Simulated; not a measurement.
Input file:

```yaml
crystal:
  periodic: [false, false, false]
  atoms:
    - {symbol: Cl, position_ang: [-0.768772, 0.000000, 0.000000]}
    - {symbol: H, position_ang: [0.644228, 0.000000, 0.000000]}
    - {symbol: B, position_ang: [1.994228, 0.000000, 0.000000]}
    - {symbol: H, position_ang: [2.503301, 0.000000, 1.077008]}
    - {symbol: H, position_ang: [2.503301, 0.000000, -1.077008]}
basis:
  gaussian: {orbitals: cc-pVDZ}
magnetization: {spin_polarized: false, initial_magnetization: 1}
correlation: {method: ccsd_t, electrons: all}
accuracy: high
```

```sh
$ dft run in.yaml --threads 1 --pin off --events-out ev --progress --plain --max-ram 2393MiB
```

(1) Roughly how long does this take on 1 thread of Arm Neoverse V1, shared host, and how much host memory?

```
999 factors; integrals over basis functions are off by at most 4.0e-9 eV
mean field evaluation 1: about -13218.7374 eV, gradient 1.3e1 eV
mean field evaluation 2: about -13218.7572 eV, gradient 1.4e1 eV
mean field evaluation 4: about -13219.8093 eV, gradient 1.6e0 eV
mean field evaluation 8: about -13219.8261 eV, gradient 3.2e-4 eV
mean field evaluation 16: about -13219.7789 eV, gradient 1.6e0 eV
mean field evaluation 32: about -13217.6401 eV, gradient 1.1e-3 eV
mean field evaluation 64: about -13217.6401 eV, gradient 2.9e-2 eV
mean field -13219.82612665 eV, -485.8196494345 hartree, gradient 6.6e-8 eV, S^2 0.750000; 3 other end points of the search recorded, 0 dependent functions left out
mean field evaluation 96: about -13220.0212 eV, gradient 1.2e-4 eV
determinant -13219.82612665 eV, -485.8196494345 hartree, with singles and doubles -13227.28814915 eV, -486.0938737033 hartree
determinant -13217.64012470 eV, -485.7393153444 hartree, with singles and doubles -13225.35726966 eV, -486.0229151908 hartree
determinant -13216.77830157 eV, -485.7076439286 hartree, with singles and doubles -13224.15926838 eV, -485.9788894558 hartree
determinant -13216.73590325 eV, -485.7060858192 hartree, with singles and doubles -13224.11344381 eV, -485.9772054341 hartree
reference -13219.82612665 eV, -485.8196494345 hartree; 13, 12 occupied and 34, 35 virtual orbitals, 999 factors
second order -6.46163118 eV of doubles, -0.10760571 eV of singles
cycle   1  -7.46199460 eV  change    2.8e-5 eV  update   4.6e-4
cycle   2  -7.46199728 eV  change   -2.7e-6 eV  update   2.6e-4
cycle   3  -7.46193708 eV  change    6.0e-5 eV  update   1.5e-4
cycle   4  -7.46195335 eV  change   -1.6e-5 eV  update   3.8e-5
cycle   5  -7.46199803 eV  change   -4.5e-5 eV  update   1.2e-5
cycle   6  -7.46201013 eV  change   -1.2e-5 eV  update   3.8e-6
cycle   7  -7.46200912 eV  change    1.0e-6 eV  update   1.4e-6
cycle   8  -7.46200684 eV  change    2.3e-6 eV  update   6.8e-7
cycle   9  -7.46200692 eV  change   -7.9e-8 eV  update   1.8e-7
cycle  10  -7.46200695 eV  change   -2.9e-8 eV  update   7.5e-8
cycle  11  -7.46200701 eV  change   -5.4e-8 eV  update   3.6e-8
cycle  12  -7.46200701 eV  change    2.4e-9 eV  update   1.9e-8
cycle  13  -7.46200680 eV  change    2.0e-7 eV  update   5.9e-8
cycle  14  -7.46200678 eV  change    2.3e-8 eV  update   1.7e-8
cycle  15  -7.46200678 eV  change    2.9e-9 eV  update   4.1e-9
cycle  16  -7.46200678 eV  change   5.9e-10 eV  update   1.4e-9
perturbative correction -0.14432312 eV, -0.0053037767 hartree
Total energy: -13227.43245654 eV, -486.0991769023 hartree
```

Results:

(1) 14 s wall and 0.25 GiB.
